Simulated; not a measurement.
C₄H₂. Total charge 0; triplet. Geometry PBE-D4/def2-TZVP, that of the charge +1 doublet.

Cartesian coordinates in Å:
```
C -0.640 -0.019 0.176
C 1.837 0.055 -0.505
C -1.837 -0.056 0.505
C 0.640 0.019 -0.176
H 2.879 0.087 -0.791
H -2.879 -0.087 0.791
```

At PBE0-D4/def2-TZVP a singlet of charge 0 lies 3.49 eV below the triplet at the same geometry. The structure comes from a short search, and lower isomers may exist.

Question: Estimate the α-spin orbital energies around the gap (eV) with PBE-D4/def2-TZVP, r2SCAN-D4/def2-TZVP, PBE0-D4/def2-TZVP.

Answer: 
```csv
orbital,PBE-D4/def2-TZVP,r2SCAN-D4/def2-TZVP,PBE0-D4/def2-TZVP
HOMO−5,-12.80,-13.30,-14.62
HOMO−4,-9.55,-10.08,-11.26
HOMO−3,-9.06,-9.29,-10.44
HOMO−2,-7.42,-7.94,-8.97
HOMO−1,-6.77,-6.91,-7.87
HOMO,-2.92,-3.16,-3.94
LUMO,-2.29,-2.08,-1.37
LUMO+1,0.89,1.73,1.69
LUMO+2,1.16,2.04,1.97
LUMO+3,1.76,2.08,2.70
LUMO+4,2.14,2.80,2.93
LUMO+5,2.19,2.90,3.04
β HOMO,-6.44,-6.63,-7.48
β LUMO,-5.67,-5.25,-4.65
```

Time and hardware: 3 timed runs behind this (inputs of 6 atoms) needed 3.5 to 19 s of wall time each, on 4 threads of Arm Neoverse V2. The hosts were shared, and the program was a development build.
